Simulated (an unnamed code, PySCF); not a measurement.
Pair of molecules: C2H4 (SMILES C=C) (first 6 atoms) with C2H2 (SMILES C#C); geometry from B3LYP-D3(BJ)/def2-TZVP, rigid monomers moved along the line of their centres of mass till C2···H9 is 2.51 Å.
(charge 0, multiplicity 1):
```xyz
10

C     -0.71717    -0.18806    -0.11772
C      0.60375    -0.08715    -0.16159
H     -1.35697     0.68497    -0.16386
H     -1.21262    -1.14800    -0.03566
H      1.24347    -0.96033    -0.11735
H      1.09922     0.87263    -0.24540
C      0.05519     0.13474     3.33854
C      0.09768     0.23352     4.53120
H      0.01751     0.04728     2.27744
H      0.13555     0.32086     5.58948
```

Interaction energies are E(AB) − E(A) − E(B) at the monomers' geometry in the complex; basis-set methods are counterpoise corrected.

Correlated levels freeze the cores. CBS(a, b) extrapolates the correlation energy as X⁻³ and adds the Hartree–Fock energy of set b.

Run with the unnamed code (Gaussian orbitals); PySCF for the dispersion terms. Each number belongs to the level named beside it.

Estimate the interaction energy that PBE0/def2-TZVPPD returns for this input.

-26 meV

Predict the interaction energy from MP2/CBS(aug-cc-pVDZ, aug-cc-pVTZ) + ΔCCSD(T)/aug-cc-pVDZ.

-43 meV

What is the computed interaction energy (r2SCAN-D3(BJ)/def2-TZVPPD)?

-47 meV

The unnamed code is a first-principles code.
